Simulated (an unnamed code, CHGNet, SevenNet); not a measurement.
Formation enthalpy of CdCl₂ (R-3m, No. 166) at several levels of theory

No measured value is used here.

```csv
level (code),value (eV/atom)
CHGNet 0.3.0,-1.497
SevenNet-0,-1.182
SevenNet-l3i5,-1.133
LDA (unnamed code),-1.265
PBE (unnamed code),-1.143
PBEsol (unnamed code),-1.153
PBE-D3(BJ) (unnamed code),___
PBE-D4 (unnamed code),___
```

Question: Some entries are withheld; supply them.

Answer: 
- PBE-D3(BJ) (unnamed code), value (eV/atom): -1.211
- PBE-D4 (unnamed code), value (eV/atom): -1.227

CHGNet 0.3.0: the layers lie farther apart than in any of the first-principles cells. CHGNet 0.3.0, SevenNet-0, SevenNet-l3i5: a reference is a gas molecule, outside the model's training data. CHGNet 0.3.0: the cell moved over 20 % in volume from its start. CHGNet 0.3.0: the energies of CHGNet 0.3.0 can hold anion corrections fitted to measured formation enthalpies. Each level is taken at its own relaxed cell. The unnamed code's density-functional and Hartree–Fock values are scalar-relativistic unless marked +SOC, with PAW data made under PBE.

Machine-learned potentials (CHGNet 0.3.0, SevenNet-0, SevenNet-l3i5) are trained on DFT data: a solid inside that data is no test of them.
